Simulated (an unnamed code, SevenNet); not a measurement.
Elastic constant C11 (GPa) of 36 elemental solids other than molecular ones, computed with the machine-learned potential SevenNet-l3i5 (trained on PBE and PBE+U data) and with PBE in the unnamed code (PAW). The set holds measured phases with no doubt noted on the run or the magnetic state but for the caveats below. 7 more of the class have both values but aren't in it, for one of these reasons: built or high-temperature cells, doubts on the run or the magnetic state, unlike cells, values of zero, layered or molecular crystals. Solids without a value at one level (not run, failed, or a magnetic order lost), or held back for tests, aren't counted.

Every twentieth of the way through the set, in order of the shift (worked out from unrounded values):

```tsv
solid	SevenNet-l3i5	PBE	shift (%)
bcc Ba	18.9	11.9	-37
fcc Cu	182	178	-2.5
fcc Ag	111	111	-0.1
fcc Al	105	105	+0.2
fcc Au	154	157	+1.6
fcc Pt	295	306	+3.5
hcp Sc	94.9	101	+6.1
diamond-structure Si	142	153	+7.8
fcc Rh	348	412	+18.4
fcc Pb	37.9	47.1	+24
hcp Zr	114	143	+26
fcc Ir	463	584	+26
α-phase Ga	58.7	75.5	+29
hcp Ti	135	176	+30
hcp Hf	136	180	+33
double-hcp La	36.6	49.6	+35
hcp Cd	61.0	83.9	+38
hcp Ru	408	567	+39
hcp Zn	122	177	+45
hcp Lu	61.1	91.3	+50
hcp Co	155	352	+127
```

The shift from SevenNet-l3i5 to PBE has a median of +25 %, and eight in ten lie between -1.3 % and +44 %; PBE is the larger in 31 of 36. Each level is at its own cell, so the shift holds the change of volume too.

The unnamed code's runs of these crystals have no spin polarisation, but for bcc Fe, hcp Co, fcc Ni.

Density-functional runs with spin start from parallel moments for bcc Fe, parallel moments for hcp Co, parallel moments for fcc Ni.

Spin–orbit coupling is left out, also for the solids with elements from indium on (body-centred tetragonal In, fcc Pt, hcp Os, bcc Ba, white tin (β-Sn), double-hcp La, hcp Tl, fcc Ir, hcp Re, hcp Hf and 3 more); its size isn't shown.

Each level is taken at its own relaxed cell. The unnamed code's density-functional and Hartree–Fock values are scalar-relativistic unless marked +SOC, with PAW data made under PBE.

The unnamed code is a program for electronic structure.
